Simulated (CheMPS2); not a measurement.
# PH2 (SMILES [PH2]) at DMRG/6-31G(d) (spherical functions), part 2 of 2

CheMPS2 1.8.12. The steps go on from the part before.

## 3. The distorted shape: a single-point energy at DMRG/6-31G(d) (spherical functions)

Input file prepare.py:

```python
from pyscf import ao2mo, cc, dft, gto, mcscf, mp, scf
from pyscf.tools import fcidump

geom = [
    ("P", (1.019026, -1.942362, 0.355960)),
    ("H", (0.114640, 1.051490, 0.176750)),
    ("H", (-0.147074, -2.375112, -0.337220)),
]
mol = gto.M(
    atom=geom,
    basis="6-31g*",
    charge=0,
    spin=1,
    verbose=4,
    max_memory=2000,
)
print("basis functions                = %d" % (mol.nao))
mf = scf.ROHF(mol)
mf.conv_tol = 1e-10
mf.max_cycle = 200
mf.kernel()
if not mf.converged:
    mf = mf.newton().run(mf.mo_coeff, mf.mo_occ)
print(f"E(SCF)                         = {mf.e_tot:.10f}")
# MP2, CCSD and CCSD(T) with the same frozen core
ref = scf.UHF(mol).run(mf.make_rdm1(), conv_tol=1e-10)
pt = mp.MP2(ref, frozen=5).run()
mycc = cc.CCSD(ref, frozen=5)
mycc.max_cycle = 150
mycc.kernel()
print(f"MP2 total energy               = {pt.e_tot:.10f}")
if mycc.converged:
    print("CCSD total energy              = %.10f" % (mycc.e_tot))
    print(f"CCSD(T) total energy           = {mycc.e_tot + mycc.ccsd_t():.10f}")
# a few density functionals on the same geometry and basis
ks = dft.UKS(mol, xc="pbe0").set(conv_tol=1e-9, verbose=3).run(mf.make_rdm1())
if ks.converged:
    print("E(PBE0)                        = %.8f" % (ks.e_tot))
ks = dft.UKS(mol, xc="m06l").set(conv_tol=1e-9, verbose=3).run(mf.make_rdm1())
if ks.converged:
    print("E(M06-L)                       = %.8f" % (ks.e_tot))
ks = dft.UKS(mol, xc="tpssh").set(conv_tol=1e-9, verbose=3).run(mf.make_rdm1())
if ks.converged:
    print("E(TPSSh)                       = %.8f" % (ks.e_tot))
ks = dft.UKS(mol, xc="revpbe").set(conv_tol=1e-9, verbose=3).run(mf.make_rdm1())
if ks.converged:
    print(f"E(revPBE)                      = {ks.e_tot:.8f}")
# natural orbitals of MP2 give a compact matrix product state
occ_no, mo = mcscf.addons.make_natural_orbitals(mp.MP2(mf.to_uhf(), frozen=5).run())
mf.mo_coeff = mo
# write the integrals of the correlated orbitals
cas = mcscf.CASCI(mf, 17, 7)
h1, ecore = cas.get_h1eff()
fcidump.from_integrals("FCIDUMP", h1, cas.get_h2eff(), 17, 7, nuc=ecore, ms=1)
# exact diagonalisation in the same space
ci = mcscf.CASCI(mf, 17, (4, 3))
ci.fix_spin_(ss=0.75)
ci.fcisolver.conv_tol = 1e-10
ci.fcisolver.max_cycle = 200
ci.kernel()
print("E(FCI)                         = %.10f" % (ci.e_tot))
```

Input file chemps2.input:

```
FCIDUMP = FCIDUMP
GROUP = 0
MULTIPLICITY = 2
NELECTRONS = 7
IRREP = 0
EXCITATION = 0
SWEEP_STATES = 300, 450, 600, 600
SWEEP_ENERGY_CONV = 1e-04, 1e-04, 1e-04, 1e-06
SWEEP_MAX_SWEEPS = 2, 2, 2, 6
SWEEP_NOISE_PREFAC = 0.05, 0.05, 0.005, 0.0
SWEEP_DVDSON_RTOL = 3e-04, 3e-04, 3e-04, 3e-05
NOCC = 0
NACT = 17
NVIR = 0
MOLCAS_FIEDLER = TRUE
PRINT_CORR = FALSE
TMP_FOLDER = .
```

Launch:

```sh
$ python prepare.py && chemps2 --file=chemps2.input
```

Standard output:

```text
$ python prepare.py

[INPUT] verbose = 4
[INPUT] num. atoms = 3
[INPUT] num. electrons = 17
[INPUT] charge = 0
[INPUT] spin (= nelec alpha-beta = 2S) = 1
[INPUT] symmetry False subgroup None
[INPUT] Mole.unit = angstrom
[INPUT] Symbol           X                Y                Z      unit          X                Y                Z       unit  Magmom
[INPUT]  1 P      1.019026000000  -1.942362000000   0.355960000000 AA    1.925680053811  -3.670532214762   0.672666911300 Bohr   0.0
[INPUT]  2 H      0.114640000000   1.051490000000   0.176750000000 AA    0.216638202920   1.987028122719   0.334009092517 Bohr   0.0
[INPUT]  3 H     -0.147074000000  -2.375112000000  -0.337220000000 AA   -0.277929580044  -4.488311195168  -0.637253443726 Bohr   0.0

nuclear repulsion = 8.26067302461992
number of shells = 12
number of NR pGTOs = 59
number of NR cGTOs = 22
basis = 6-31g*
ecp = {}
CPU time:         0.43
basis functions                = 22

******** <class 'pyscf.scf.rohf.ROHF'> ********
method = ROHF
initial guess = minao
damping factor = 0
level_shift factor = 0
DIIS = <class 'pyscf.scf.diis.CDIIS'>
diis_start_cycle = 1
diis_space = 8
diis_damp = 0
SCF conv_tol = 1e-10
SCF conv_tol_grad = None
SCF max_cycles = 200
direct_scf = True
direct_scf_tol = 1e-13
chkfile to save SCF result = tmpa8e1w15w
max_memory 2000 MB (current use 108 MB)
num. doubly occ = 8  num. singly occ = 1
Set gradient conv threshold to 1e-05
init E= -341.251161813204
[... the frontier-level lines of each cycle are left out ...]
cycle= 1 E= -341.631403970801  delta_E= -0.38  |g|= 0.141  |ddm|= 1.04
cycle= 2 E= -341.64326772974  delta_E= -0.0119  |g|= 0.0486  |ddm|= 0.253
cycle= 3 E= -341.645002650176  delta_E= -0.00173  |g|= 0.0291  |ddm|= 0.0984
cycle= 4 E= -341.645544071618  delta_E= -0.000541  |g|= 0.0041  |ddm|= 0.0497
cycle= 5 E= -341.645563847414  delta_E= -1.98e-05  |g|= 0.00123  |ddm|= 0.0101
cycle= 6 E= -341.645566553297  delta_E= -2.71e-06  |g|= 0.000449  |ddm|= 0.00316
cycle= 7 E= -341.645566982914  delta_E= -4.3e-07  |g|= 9.59e-05  |ddm|= 0.00151
cycle= 8 E= -341.645566993545  delta_E= -1.06e-08  |g|= 1.14e-05  |ddm|= 0.000238
cycle= 9 E= -341.645566993683  delta_E= -1.38e-10  |g|= 2.1e-06  |ddm|= 3.32e-05
cycle= 10 E= -341.645566993689  delta_E= -5.68e-12  |g|= 4.6e-07  |ddm|= 5.92e-06
Extra cycle  E= -341.645566993689  delta_E=    0  |g|= 1.88e-07  |ddm|= 1.25e-06
converged SCF energy = -341.645566993689
E(SCF)                         = -341.6455669937

******** <class 'pyscf.scf.uhf.UHF'> ********
method = UHF
initial guess = minao
damping factor = 0
level_shift factor = 0
DIIS = <class 'pyscf.scf.diis.CDIIS'>
diis_start_cycle = 1
diis_space = 8
diis_damp = 0
SCF conv_tol = 1e-10
SCF conv_tol_grad = None
SCF max_cycles = 50
direct_scf = True
direct_scf_tol = 1e-13
chkfile to save SCF result = tmpapgztcfc
max_memory 2000 MB (current use 114 MB)
number electrons alpha = 9  beta = 8
Set gradient conv threshold to 1e-05
init E= -341.645566993689
cycle= 1 E= -341.64944275103  delta_E= -0.00388  |g|= 0.0258  |ddm|= 0.0699
cycle= 2 E= -341.652287595657  delta_E= -0.00284  |g|= 0.0298  |ddm|= 0.0617
cycle= 3 E= -341.653690648424  delta_E= -0.0014  |g|= 0.0348  |ddm|= 0.0225
cycle= 4 E= -341.649217643096  delta_E= 0.00447  |g|= 0.00384  |ddm|= 0.145
cycle= 5 E= -341.649212294515  delta_E= 5.35e-06  |g|= 0.00203  |ddm|= 0.0147
cycle= 6 E= -341.649217979892  delta_E= -5.69e-06  |g|= 0.000892  |ddm|= 0.00397
cycle= 7 E= -341.64921939028  delta_E= -1.41e-06  |g|= 0.000484  |ddm|= 0.00309
cycle= 8 E= -341.649220821303  delta_E= -1.43e-06  |g|= 0.000222  |ddm|= 0.00308
cycle= 9 E= -341.649221093586  delta_E= -2.72e-07  |g|= 7.34e-05  |ddm|= 0.00162
cycle= 10 E= -341.649221119765  delta_E= -2.62e-08  |g|= 2.78e-05  |ddm|= 0.000543
cycle= 11 E= -341.649221122207  delta_E= -2.44e-09  |g|= 1.45e-05  |ddm|= 0.000136
cycle= 12 E= -341.649221123082  delta_E= -8.75e-10  |g|= 5.29e-06  |ddm|= 9.7e-05
cycle= 13 E= -341.649221123144  delta_E= -6.22e-11  |g|= 1.24e-06  |ddm|= 3.29e-05
Extra cycle  E= -341.649221123154  delta_E= -1.02e-11  |g|= 1.79e-06  |ddm|= 4.19e-06
converged SCF energy = -341.649221123154  <S^2> = 0.76200119  2S+1 = 2.0119654

******** <class 'pyscf.mp.ump2.UMP2'> ********
nocc = (np.int64(4), np.int64(3)), nmo = (17, 17)
frozen orbitals 5
max_memory 2000 MB (current use 123 MB)
E(UMP2) = -341.771878422618  E_corr = -0.122657299464315
E(SCS-UMP2) = -341.783606585893  E_corr = -0.134385462739044
E_corr(same-spin) = -0.0147730345593864
E_corr(oppo-spin) = -0.107884264904929

******** <class 'pyscf.cc.uccsd.UCCSD'> ********
CC2 = 0
CCSD nocc = (np.int64(4), np.int64(3)), nmo = (17, 17)
frozen orbitals 5
max_cycle = 150
direct = 0
conv_tol = 1e-07
conv_tol_normt = 1e-06
diis_space = 6
diis_start_cycle = 0
diis_start_energy_diff = 1e+09
max_memory 2000 MB (current use 123 MB)
Init t2, MP2 energy = -0.122657317463614
Init E_corr(UCCSD) = -0.122657317478223
cycle = 1  E_corr(UCCSD) = -0.154037707352853  dE = -0.0313803899  norm(t1,t2) = 0.195087
cycle = 2  E_corr(UCCSD) = -0.17206415682518  dE = -0.0180264495  norm(t1,t2) = 0.111556
cycle = 3  E_corr(UCCSD) = -0.183001993911127  dE = -0.0109378371  norm(t1,t2) = 0.0740664
cycle = 4  E_corr(UCCSD) = -0.189034669539093  dE = -0.00603267563  norm(t1,t2) = 0.047845
cycle = 5  E_corr(UCCSD) = -0.18977162639724  dE = -0.000736956858  norm(t1,t2) = 0.0387044
[... 21 lines left out ...]
UCCSD converged
[... 1 line left out ...]
MP2 total energy               = -341.7718784226
CCSD total energy              = -341.8494822205
[... 1 line left out ...]
CCSD(T) total energy           = -341.8552779547
[... 9 lines left out ...]
converged SCF energy = -342.181702980533  <S^2> = 0.75876058  2S+1 = 2.0087415
[... 10 lines left out ...]
converged SCF energy = -342.350666989371  <S^2> = 1.6751641  2S+1 = 2.7750056
[... 10 lines left out ...]
converged SCF energy = -342.379995457804  <S^2> = 1.5989836  2S+1 = 2.7195467
[... 10 lines left out ...]
converged SCF energy = -342.297756412973  <S^2> = 1.6500682  2S+1 = 2.7568592
[... 15 lines left out ...]
sorting_mo_energy = False
[... 17 lines left out ...]
CASCI converged
[... 72 lines left out ...]
***     Minimum energy           = -341.765918380548
***     Maximum discarded weight = 0
[... 6 lines left out ...]
Energy at sites (2, 3) is -341.765853673686
   Stats: nIt(DAVIDSON) = 1
Energy at sites (3, 4) is -341.765853673686
   Stats: nIt(DAVIDSON) = 1
Energy at sites (4, 5) is -341.765853673686
   Stats: nIt(DAVIDSON) = 4
Energy at sites (5, 6) is -341.765918383364
   Stats: nIt(DAVIDSON) = 29
Energy at sites (6, 7) is -341.780032702051
   Stats: nIt(DAVIDSON) = 22
Energy at sites (7, 8) is -341.820473320623
   Stats: nIt(DAVIDSON) = 12
Energy at sites (8, 9) is -341.836952080198
   Stats: nIt(DAVIDSON) = 11
Energy at sites (9, 10) is -341.853051909481
   Stats: nIt(DAVIDSON) = 7
Energy at sites (10, 11) is -341.854928565038
   Stats: nIt(DAVIDSON) = 9
Energy at sites (11, 12) is -341.855949700989
   Stats: nIt(DAVIDSON) = 2
Energy at sites (12, 13) is -341.855949734058
   Stats: nIt(DAVIDSON) = 1
Energy at sites (13, 14) is -341.855949734058
   Stats: nIt(DAVIDSON) = 1
Energy at sites (14, 15) is -341.855949734058
******************************************************************
***  Information on right sweep 0 of instruction 0:
***     Elapsed wall time        = 58.186453 seconds
***     Minimum energy           = -341.855949734058
***     Maximum discarded weight = 2.79668756668988e-07
***     Energy difference with respect to previous leftright sweep = 341.855949734058
******************************************************************
[... 15 site updates ...]
******************************************************************
***  Information on left sweep 1 of instruction 0:
***     Elapsed wall time        = 16.466915 seconds
***     Minimum energy           = -341.856198245124
***     Maximum discarded weight = 5.92487802203476e-07
******************************************************************
[... 15 site updates ...]
******************************************************************
***  Information on right sweep 1 of instruction 0:
***     Elapsed wall time        = 10.618772 seconds
***     Minimum energy           = -341.856201273894
***     Maximum discarded weight = 7.28089356643265e-07
***     Energy difference with respect to previous leftright sweep = 0.000250296556714602
******************************************************************
***  Information on completed instruction 0:
***     The reduced virtual dimension DSU(2)               = 300
***     The total number of reduced MPS variables          = 256008
***     Minimum energy encountered during all instructions = -341.856201273894
***     Minimum energy encountered during the last sweep   = -341.856201273894
***     Maximum discarded weight during the last sweep     = 7.28089356643265e-07
******************************************************************
[... 15 site updates ...]
******************************************************************
***  Information on left sweep 0 of instruction 1:
***     Elapsed wall time        = 17.846646 seconds
***     Minimum energy           = -341.85620407817
***     Maximum discarded weight = 4.72466949327318e-08
******************************************************************
[... 15 site updates ...]
******************************************************************
***  Information on right sweep 0 of instruction 1:
***     Elapsed wall time        = 21.061976 seconds
***     Minimum energy           = -341.856204842572
***     Maximum discarded weight = 4.98174871290331e-08
***     Energy difference with respect to previous leftright sweep = 4.80246171719045e-06
******************************************************************
***  Information on completed instruction 1:
***     The reduced virtual dimension DSU(2)               = 450
***     The total number of reduced MPS variables          = 503854
***     Minimum energy encountered during all instructions = -341.856204842572
***     Minimum energy encountered during the last sweep   = -341.856204842572
***     Maximum discarded weight during the last sweep     = 4.98174871290331e-08
******************************************************************
[... 15 site updates ...]
******************************************************************
***  Information on left sweep 0 of instruction 2:
***     Elapsed wall time        = 24.925712 seconds
***     Minimum energy           = -341.856205156628
***     Maximum discarded weight = 3.53675922204622e-09
******************************************************************
[... 15 site updates ...]
******************************************************************
***  Information on right sweep 0 of instruction 2:
***     Elapsed wall time        = 34.859769 seconds
***     Minimum energy           = -341.856205243087
***     Maximum discarded weight = 3.80720456435001e-09
***     Energy difference with respect to previous leftright sweep = 4.10011182339076e-07
******************************************************************
***  Information on completed instruction 2:
***     The reduced virtual dimension DSU(2)               = 600
***     The total number of reduced MPS variables          = 793477
***     Minimum energy encountered during all instructions = -341.856205243087
***     Minimum energy encountered during the last sweep   = -341.856205243087
***     Maximum discarded weight during the last sweep     = 3.80720456435001e-09
******************************************************************
[... 15 site updates ...]
******************************************************************
***  Information on left sweep 0 of instruction 3:
***     Elapsed wall time        = 44.111262 seconds
***     Minimum energy           = -341.856205280691
***     Maximum discarded weight = 5.55253958514749e-09
******************************************************************
[... 15 site updates ...]
******************************************************************
***  Information on right sweep 0 of instruction 3:
***     Elapsed wall time        = 40.383376 seconds
***     Minimum energy           = -341.856205286618
***     Maximum discarded weight = 5.53927717676245e-09
***     Energy difference with respect to previous leftright sweep = 1.84753048415587e-08
******************************************************************
***  Information on completed instruction 3:
***     The reduced virtual dimension DSU(2)               = 600
***     The total number of reduced MPS variables          = 794528
***     Minimum energy encountered during all instructions = -341.856205286618
***     Minimum energy encountered during the last sweep   = -341.856205286618
***     Maximum discarded weight during the last sweep     = 5.53927717676245e-09
******************************************************************
```

It took 9.8 min on 1 thread of Arm Neoverse V2, shared host; peak memory 0.48 GiB.

## 4. Summary of results

What follows sums up all 2 parts.

At DMRG/6-31G* (spherical functions), 5 core orbitals frozen:

| quantity | value |
| --- | --- |
| run 1, DMRG/6-31G*: total energy | -341.95972 Eh |
| distorted shape: total energy | -341.85621 Eh |
| energy change with the P1–H2 bond stretched from 1.424 to 3.133 Å | 2.817 eV |

**Reading.** With the P1–H2 bond stretched from 1.424 to 3.133 Å the energy rises by 2.82 eV (65 kcal/mol). The first shape isn't relaxed at this level, so the change isn't measured from a minimum.
